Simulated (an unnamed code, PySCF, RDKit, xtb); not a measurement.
# Solving C2H3Al−, step by step, part 2 of 2

Given the formula C2H3Al− (charge -1, odd number of electrons) and nothing else, which arrangement of the atoms is the most stable in the gas at 200 K, and what are its properties?

xtb, the unnamed code and PySCF; isolated molecules.

## (11) c510 at MP2/def2-TZVPPD

File input.yaml:

```yaml
basis:
  gaussian:
    orbitals: def2-TZVPPD.json
crystal:
  periodic: [false, false, false]
  atoms:
    - {symbol: C, position_ang: [-0.177741, -0.119259, 0.014867]}
    - {symbol: C, position_ang: [-0.726389, -1.221134, -0.022315]}
    - {symbol: Al, position_ang: [0.765852, 1.625407, -0.046039]}
    - {symbol: H, position_ang: [1.785453, 1.753247, 1.216625]}
    - {symbol: H, position_ang: [-1.200112, -2.182416, -0.062731]}
    - {symbol: H, position_ang: [-0.313893, 2.842846, -0.093098]}
magnetization:
  spin_polarized: true
  initial_magnetization: 1
correlation:
  method: mp2
  frozen_orbitals: {H: 0, Al: 5, C: 1}
total_charge: -1
```

The basis set def2-TZVPPD is read from a file made from the Basis Set Exchange's data (not shown).

The run is started by

```sh
$ dft run input.yaml --threads 2 --pin off --max-ram 4350MiB --events-out events.jsonl --progress --plain --runs-dir runs
```

The log of the run:

```text
Warning: RAYON_NUM_THREADS=2 ignored (pool sized by the plan → 2); use --threads N
Functional definition: HF
  name "HF"
  exchange = exact_x
  correlation = 0
991 factors; integrals over basis functions are off by at most 1.6e-3 eV
mean field evaluation 1: about -8688.8434 eV, gradient 1.2e1 eV
mean field evaluation 2: about -8688.8452 eV, gradient 1.2e1 eV
mean field evaluation 4: about -8690.5434 eV, gradient 2.0e0 eV
mean field evaluation 8: about -8690.5899 eV, gradient 5.9e-2 eV
mean field evaluation 16: about -8690.5271 eV, gradient 5.1e-1 eV
mean field -8690.58994460 eV, -319.3732897706 hartree, gradient 2.7e-6 eV, S^2 0.780319; 2 other end points of the search recorded, 0 dependent functions left out
7 core orbitals not correlated: weight in the atoms' cores, before any rotation towards them, 1.000 or more for the frozen orbitals, at most 0.000 for the correlated occupied ones
reference -8690.58994460 eV, -319.3732897706 hartree; 8, 7 occupied and 158, 159 virtual orbitals, 991 factors
second order -10.63266244 eV of doubles, -0.00000000 eV of singles
Total energy: -8701.22260704 eV, -319.7640329082 hartree
```

It took 8.7 s on 2 threads of AMD EPYC 7R43 (Zen 3), shared host.

## (12) c389 at CCSD(T)/def2-SVPD

File input.yaml:

```yaml
basis:
  gaussian:
    orbitals: def2-SVPD
crystal:
  periodic: [false, false, false]
  atoms:
    - {symbol: C, position_ang: [-0.264302, 0.010986, -0.615841]}
    - {symbol: C, position_ang: [1.007341, 0.372680, -0.317071]}
    - {symbol: Al, position_ang: [-0.059998, 0.231531, 1.322154]}
    - {symbol: H, position_ang: [1.836256, 0.530825, -1.032291]}
    - {symbol: H, position_ang: [-0.678016, -0.184327, -1.622987]}
    - {symbol: H, position_ang: [0.075609, -1.069144, 2.318908]}
total_charge: -1
magnetization:
  spin_polarized: true
  initial_magnetization: 1
correlation:
  method: ccsd_t
  frozen_orbitals: {H: 0, Al: 5, C: 1}
scf:
  omitted_lower_state_checks: [cluster_reference]
```

The run is started by

```sh
$ dft run input.yaml --threads 2 --pin off --max-ram 4350MiB --events-out events.jsonl --progress --plain --runs-dir runs
```

The log of the run, cut to the lines that bear on the results:

```text
Warning: RAYON_NUM_THREADS=2 ignored (pool sized by the plan → 2); use --threads N
[... 2 set-up lines as earlier in the session ...]
[...]
854 factors; integrals over basis functions are off by at most 1.1e-3 eV
[...]
mean field -8685.16760852 eV, -319.1740225949 hartree, gradient 2.8e-6 eV, S^2 0.756286; 2 other end points of the search recorded, 0 dependent functions left out
7 core orbitals not correlated: weight in the atoms' cores, before any rotation towards them, 1.000 or more for the frozen orbitals, at most 0.000 for the correlated occupied ones
reference -8685.16760852 eV, -319.1740225949 hartree; 8, 7 occupied and 73, 74 virtual orbitals, 854 factors
second order -9.35066257 eV of doubles, -0.00000000 eV of singles
cycle   1  -9.72189918 eV  change   -3.7e-1 eV  update   8.7e-2
[...]
cycle  11  -10.13695261 eV  change   -1.4e-5 eV  update   1.6e-5
perturbative correction -0.47716859 eV, -0.0175356221 hartree
Total energy: -8695.78172971 eV, -319.5640843543 hartree
Checks for a lower state left out: cluster_reference
```

Run time: 9.6 s. Hardware: 2 threads of AMD EPYC 7R43 (Zen 3), shared host; peak memory 0.51 GiB.

## (13) Putting it together

Energies in kcal/mol from c510; G adds the thermal terms to the CCSD(T)/def2-SVPD + MP2/def2-TZVPPD - MP2/def2-SVPD energy. The columns left of the relaxed level are at the tight-binding geometries.

```tsv
label	SMILES	spin	GFN2-xTB	HF/STO-3G	r2SCAN-D4/def2-SVPD	B3LYP-D3(BJ)/def2-SVPD	HF/def2-SVPD	MP2/def2-SVPD	CCSD(T)/def2-SVPD + MP2/def2-TZVPPD - MP2/def2-SVPD	G	share at equilibrium	T1
c510	[CH][C][AlH2] ‡	doublet	0.0	0.0	0.0	0.0	0.0	0.0	0.0	0.0	100.0 %	0.022
c834a	[C]1=[CH][AlH2-]1	doublet	6.2	9.2	10.3	12.8	20.9	18.2	14.9	14.9	< 0.1 %	0.027
c389	[CH]1[CH-][AlH]1	doublet	25.3	40.4	6.3	12.0	17.7	12.5	13.6	16.4	< 0.1 %	0.017
```

‡ marks the bonded skeleton alone, with all bonds drawn single: no Lewis structure was assigned that passes a check against the bond lengths.

Lowest found: c510, `[CH][C][AlH2]` ‡, a doublet of point group Cs. Bond lengths: C1–C2 1.231 Å, C1–Al3 1.984 Å, Al3–H4 1.628 Å, C2–H5 1.072 Å, Al3–H6 1.628 Å. Angles: C2–C1–Al3 176.0°, C1–C2–H5 179.5°, C1–Al3–H4 110.1°, C1–Al3–H6 110.1°, H4–Al3–H6 112.3°.

```xyz
6

C    -0.1777   -0.1193    0.0149
C    -0.7264   -1.2211   -0.0223
Al    0.7659    1.6254   -0.0460
H     1.7855    1.7532    1.2166
H    -1.2001   -2.1824   -0.0627
H    -0.3139    2.8428   -0.0931
```

‡ marks the bonded skeleton alone, with all bonds drawn single: no Lewis structure was assigned that passes a check against the bond lengths.

## (14) Density, orbitals and dipole (PBE0/def2-TZVPD)

File input.yaml:

```yaml
crystal:
  periodic: [false, false, false]
  atoms:
    - {symbol: C, position_ang: [-0.177741, -0.119259, 0.014867]}
    - {symbol: C, position_ang: [-0.726389, -1.221134, -0.022315]}
    - {symbol: Al, position_ang: [0.765852, 1.625407, -0.046039]}
    - {symbol: H, position_ang: [1.785453, 1.753247, 1.216625]}
    - {symbol: H, position_ang: [-1.200112, -2.182416, -0.062731]}
    - {symbol: H, position_ang: [-0.313893, 2.842846, -0.093098]}
basis:
  gaussian:
    orbitals: def2-TZVPD
total_charge: -1
magnetization:
  spin_polarized: true
  initial_magnetization: 1
hamiltonian:
  xc: pbe0
output: {forces: true, orbitals: {seedname: orbitals}}
```

The run is started by

```sh
$ dft run input.yaml --threads 2 --pin off --max-ram 4350MiB --events-out events.jsonl --progress --plain --runs-dir runs
```

The log of the run, cut to the lines that bear on the results:

```text
Warning: RAYON_NUM_THREADS=2 ignored (pool sized by the plan → 2); use --threads N
Functional definition: PBE0
  name "PBE0"
[...]
795 factors; their error is unknown
[...]
mean field -8713.18610393 eV, -320.2036833098 hartree, gradient 3.7e-5 eV, S^2 0.753213; 0 other end points of the search recorded, 0 dependent functions left out
[...]
reference -8713.18615126 eV, -320.2036850491 hartree; 15, 14 occupied and 129, 130 virtual orbitals, 795 factors
Total energy: -8713.18615126 eV, -320.2036850491 hartree
Atom 0 at    -0.177741    -0.119259     0.014867 Å, force    -0.429523    -0.878984    -0.042299 eV/Å
Atom 1 at    -0.726389    -1.221134    -0.022315 Å, force     0.356180     0.708572     0.018245 eV/Å
Atom 2 at     0.765852     1.625407    -0.046039 Å, force    -0.047699    -0.053691     0.031696 eV/Å
Atom 3 at     1.785453     1.753247     1.216625 Å, force     0.019262    -0.010720    -0.001723 eV/Å
Atom 4 at    -1.200112    -2.182416    -0.062731 Å, force     0.111160     0.230537     0.013680 eV/Å
Atom 5 at    -0.313893     2.842846    -0.093098 Å, force    -0.009381     0.004286    -0.019599 eV/Å
Dipole moment:    -0.423446    -0.751296     0.053709 e Å
```

It took 5.1 s on 2 threads of AMD EPYC 7R43 (Zen 3), shared host.

## (15) Frequencies after a tight-binding relaxation (GFN2-xTB)

File start.xyz:

```xyz
6
c510
C     -0.177741    -0.119259     0.014867
C     -0.726389    -1.221134    -0.022315
Al     0.765852     1.625407    -0.046039
H      1.785453     1.753247     1.216625
H     -1.200112    -2.182416    -0.062731
H     -0.313893     2.842846    -0.093098
```

The run is started by

```sh
$ xtb start.xyz --gfn 2 --ohess tight --chrg -1 --uhf 1
```

The log of the run, cut to the lines that bear on the results:

```text
* xtb version 6.7.1
[...]
          :  # basis functions                  21          :
[...]
          :  # electrons                        15          :
[...]
          :  Hamiltonian                  GFN2-xTB          :
[...]
          :  net charge                         -1          :
          :  unpaired electrons                  1          :
[...]
   *** convergence criteria satisfied after 15 iterations ***
[...]
   *** GEOMETRY OPTIMIZATION CONVERGED AFTER 12 ITERATIONS ***
[...]
   *** convergence criteria satisfied after 3 iterations ***
[...]
         ::                     SUMMARY                     ::
         :::::::::::::::::::::::::::::::::::::::::::::::::::::
         :: total energy              -6.927994648677 Eh    ::
         :: gradient norm              0.000281100935 Eh/a0 ::
         :: HOMO-LUMO gap              1.520675029729 eV    ::
         ::.................................................::
         :: SCC energy                -7.062669823103 Eh    ::
         :: -> isotropic ES            0.136139996937 Eh    ::
         :: -> anisotropic ES          0.013457188863 Eh    ::
         :: -> anisotropic XC          0.008842694287 Eh    ::
         :: -> dispersion             -0.004162310283 Eh    ::
         :: repulsion energy           0.134675174426 Eh    ::
         :: add. restraining           0.000000000000 Eh    ::
         :: total charge              -1.000000000000 e     ::
         :::::::::::::::::::::::::::::::::::::::::::::::::::::
[...]
         8        1.0000           -0.0400852              -1.0908 (HOMO)
         9                          0.0157986               0.4299 (LUMO)
[...]
     #   Z          covCN         q      C6AA      α(0)
     1   6 C        1.813    -0.188    36.645     9.781
     2   6 C        1.909    -0.155    35.522     9.625
     3  13 Al       2.493     0.076   102.852    20.863
     4   1 H        0.830    -0.343    31.961     8.867
     5   1 H        0.927    -0.047     4.023     3.136
     6   1 H        0.830    -0.343    31.958     8.867
[...]
          | TOTAL ENERGY               -6.927994648676 Eh   |
          | TOTAL ENTHALPY             -6.896497097005 Eh   |
          | TOTAL FREE ENERGY          -6.930481523227 Eh   |
          | GRADIENT NORM               0.000281083211 Eh/α |
[...]
```

## (16) Electronic excitations (TD-PBE0/def2-SVPD)

File calc.py:

```python
# [CH-]=[C][AlH2]
from pyscf import gto, dft, tdscf

mol = gto.M(
    atom='''
C       -0.177741      -0.119259       0.014867
C       -0.726389      -1.221134      -0.022315
Al       0.765852       1.625407      -0.046039
H        1.785453       1.753247       1.216625
H       -1.200112      -2.182416      -0.062731
H       -0.313893       2.842846      -0.093098
''',
    spin=1,
    max_memory=3100,
    verbose=3,
    basis='def2-svpd',
    charge=-1,
)

mf = dft.UKS(mol)
mf.xc = 'pbe0'
mf = mf.density_fit(auxbasis='def2-universal-jkfit')
mf.grids.level = 2
mf.max_cycle = 100
mf.kernel()
if not mf.converged:
    mf = mf.newton().run(mf.mo_coeff, mf.mo_occ)

energy = mf.e_tot
print('E = %.10f Eh' % energy)

td = mf.TDA()
td.nstates = 5
td.kernel()
td.analyze()
roots = td.e * 27.211386
osc = td.oscillator_strength()
print('state   eV      nm      f')
for i, (w, f) in enumerate(zip(roots, osc), 1):
    print('%3d %9.4f %8.1f %9.5f' % (i, w, 1239.842 / w, f))
```

The run is started by

```sh
$ OMP_NUM_THREADS=2 python calc.py
```

The log of the run:

```text
WARN: HOMO -0.123216610536287 >= LUMO -0.123216610536287

converged SCF energy = -320.035412449658  <S^2> = 0.75315635  2S+1 = 2.0031539
E = -320.0354124497 Eh
Excitation energies (eV)
[2.44953293 2.98426637 3.07556955 3.4155892  3.57711748]

** Excitation energies and oscillator strengths **
state   eV      nm      f
  1    2.4495    506.2   0.06442
  2    2.9843    415.5   0.01919
  3    3.0756    403.1   0.08841
  4    3.4156    363.0   0.02098
  5    3.5771    346.6   0.09205
```

The roots found:

```tsv
excited state	energy (eV)	strength
1	2.450	0.0644
2	2.984	0.0192
3	3.076	0.0884
4	3.416	0.0210
5	3.577	0.0921
```

## (17) One electron fewer at the same geometry (PBE0/def2-TZVPD)

input.yaml, as its differences from that of step 14:

```diff
@@ -10,10 +10,3 @@
 basis:
-  gaussian:
-    orbitals: def2-TZVPD
-total_charge: -1
-magnetization:
-  spin_polarized: true
-  initial_magnetization: 1
-hamiltonian:
-  xc: pbe0
-output: {forces: true, orbitals: {seedname: orbitals}}
+  gaussian: {orbitals: def2-TZVPD}
+hamiltonian: {xc: {name: PBE0}}
```

The run is started by

```sh
$ dft run input.yaml --threads 2 --pin off --max-ram 4350MiB --events-out events.jsonl --progress --plain --runs-dir runs
```

The log of the run:

```text
Warning: RAYON_NUM_THREADS=2 ignored (pool sized by the plan → 2); use --threads N
[... 2 set-up lines as earlier in the session ...]
  parameter a = 0.25
  parameter kappa = 0.804
  parameter beta = 0.06672455060314922
  exchange = (1 - a)*pbe_x(kappa = kappa, mu = beta*pi^2/3) + a*exact_x
  correlation = pbe_c(beta = beta)
795 factors; their error is unknown
mean field evaluation 1: about -8706.6633 eV, gradient 4.5e1 eV
mean field evaluation 2: about -8694.0978 eV, gradient 7.2e1 eV
mean field evaluation 4: about -8711.3645 eV, gradient 1.5e1 eV
mean field evaluation 8: about -8711.8898 eV, gradient 3.7e-2 eV
mean field evaluation 16: about -8711.9046 eV, gradient 5.7e-5 eV
mean field -8711.90464388 eV, -320.1565905216 hartree, gradient 5.7e-5 eV, S^2 0.000000; 0 other end points of the search recorded, 0 dependent functions left out
reference -8711.90467730 eV, -320.1565917496 hartree; 14, 14 occupied and 130, 130 virtual orbitals, 795 factors
Total energy: -8711.90467730 eV, -320.1565917496 hartree
```

Wall time 2.1 s (2 threads of AMD EPYC 7R43 (Zen 3), shared host).

Difference from the parent: 1.28 eV. Only this spin of the product was run; a higher spin can lie lower.

## (18) The quartet at the same geometry (PBE0/def2-TZVPD)

input.yaml, as its differences from that of step 17:

```diff
@@ -11,2 +11,4 @@
   gaussian: {orbitals: def2-TZVPD}
-hamiltonian: {xc: {name: PBE0}}
+total_charge: -1
+magnetization: {spin_polarized: true, initial_magnetization: 3}
+hamiltonian: {xc: pbe0}
```

The run is started by

```sh
$ dft run input.yaml --threads 2 --pin off --max-ram 4350MiB --events-out events.jsonl --progress --plain --runs-dir runs
```

The log of the run, cut to the lines that bear on the results:

```text
Warning: RAYON_NUM_THREADS=2 ignored (pool sized by the plan → 2); use --threads N
[... 7 set-up lines as earlier in the session ...]
795 factors; their error is unknown
mean field evaluation 1: about -8707.0377 eV, gradient 1.4e1 eV
mean field evaluation 2: about -8707.2689 eV, gradient 1.3e1 eV
mean field evaluation 4: about -8708.2062 eV, gradient 1.1e0 eV
mean field evaluation 8: about -8708.2257 eV, gradient 9.6e-2 eV
mean field evaluation 16: about -8708.2388 eV, gradient 4.2e-4 eV
mean field evaluation 32: about -8708.2388 eV, gradient 2.0e-5 eV
mean field evaluation 64: about -8707.6682 eV, gradient 5.3e-1 eV
mean field -8708.23882069 eV, -320.0218740042 hartree, gradient 9.0e-6 eV, S^2 3.759892; 7 other end points of the search recorded, 0 dependent functions left out
reference -8708.23886938 eV, -320.0218757935 hartree; 16, 13 occupied and 128, 131 virtual orbitals, 795 factors
Total energy: -8708.23886938 eV, -320.0218757935 hartree
```

Wall time 29 s (2 threads of AMD EPYC 7R43 (Zen 3), shared host).

It lies 4.95 eV above the doublet.

## (19) Stability of the SCF solution (PBE0/def2-SVP)

File mol.xyz:

```xyz
6
C2H3Al
C     -0.177741    -0.119259     0.014867
C     -0.726389    -1.221134    -0.022315
Al     0.765852     1.625407    -0.046039
H      1.785453     1.753247     1.216625
H     -1.200112    -2.182416    -0.062731
H     -0.313893     2.842846    -0.093098
```

File input.py:

```python
from pyscf import gto, dft

system = gto.Mole()
system.atom = 'mol.xyz'
system.max_memory = 3100
system.basis = 'def2-svp'
system.charge = -1
system.verbose = 3
system.spin = 1
system.build()

ks = dft.UKS(system, xc='pbe0')
ks = ks.density_fit(auxbasis='def2-universal-jkfit')
ks.max_cycle = 100
ks.grids.level = 3
ks.kernel()
if not ks.converged:
    ks = ks.newton().run(ks.mo_coeff, ks.mo_occ)

e_tot = ks.e_tot
print('E(%s) = %.9f' % ('PBE0', e_tot))
mo_i, mo_e, stable_i, stable_e = ks.stability(internal=True, external=True, return_status=True)
print('stable: internal', stable_i, 'external', stable_e)
```

The run is started by

```sh
$ OMP_NUM_THREADS=2 python input.py
```

The log of the run:

```text
WARN: HOMO -0.123019959392034 >= LUMO -0.123019959392034

converged SCF energy = -320.026872479514  <S^2> = 0.75314352  2S+1 = 2.0031411
E(PBE0) = -320.026872480
<class 'pyscf.df.df_jk.DFUKS'> wavefunction is stable in the internal stability analysis
<class 'pyscf.df.df_jk.DFUKS'> wavefunction is stable in the real -> complex stability analysis
<class 'pyscf.df.df_jk.DFUKS'> wavefunction has an UHF/UKS -> GHF/GKS instability
stable: internal True external False
```

The stability test raises a flag; for an open shell a flag towards a general spinor solution can be the free rotation of the spin.

## (20) Results

What follows sums up all 2 parts.

| quantity | value |
| --- | --- |
| lowest structure found | [CH][C][AlH2] ‡, doublet, Cs |
| next finalist | [C]1=[CH][AlH2-]1, doublet, 14.9 kcal/mol higher in G |
| share at equilibrium, among the finalists | 100.0 % |
| funnel | 22 starts, 10 minima at GFN2-xTB, 4 screening runs, 1 rescued, 4 relaxed, 3 ranked |
| harmonic wavenumbers, lowest and highest (B3LYP-D3(BJ)/def2-SVPD) | 213 and 3433 cm⁻¹ |
| rotational constants, same geometry | 3.673, 0.1507, 0.1471 cm⁻¹ |
| HOMO energy (highest over α and β) (PBE0/def2-TZVPD) | 0.56 eV |
| LUMO energy (lowest over α and β) (PBE0/def2-TZVPD) | 3.35 eV |
| lowest excitation (TD-PBE0/def2-SVPD) | 2.45 eV (f = 0.064) |
| strongest of the states computed, same level | 3.58 eV (f = 0.092) |
| vertical detachment energy | 1.28 eV |
| vertical quartet less doublet | +4.95 eV |

In words: The search ends on `[CH][C][AlH2]` ‡. Among the finalists first place is clear (14.9 kcal/mol); structures outside the list aren't covered. r2SCAN-D4/def2-SVPD, B3LYP-D3(BJ)/def2-SVPD, HF/def2-SVPD and MP2/def2-SVPD already put its bonding pattern lowest among the structures in one piece; GFN2-xTB and HF/STO-3G favour the doublet [C]#[C][AlH3-] (c386b, not a finalist). In an anion, excitations above the detachment energy lie in the continuum and hang on the basis, so they needn't be bound states. The stability test raises a flag; for an open shell a flag towards a general spinor solution can be the free rotation of the spin. The search is not exhaustive (a finite list of starts, one conformer a finalist), so a lower isomer can't be ruled out. Patterns outside the rules of the enumeration were met only by chance.

‡ marks the bonded skeleton alone, with all bonds drawn single: no Lewis structure was assigned that passes a check against the bond lengths.
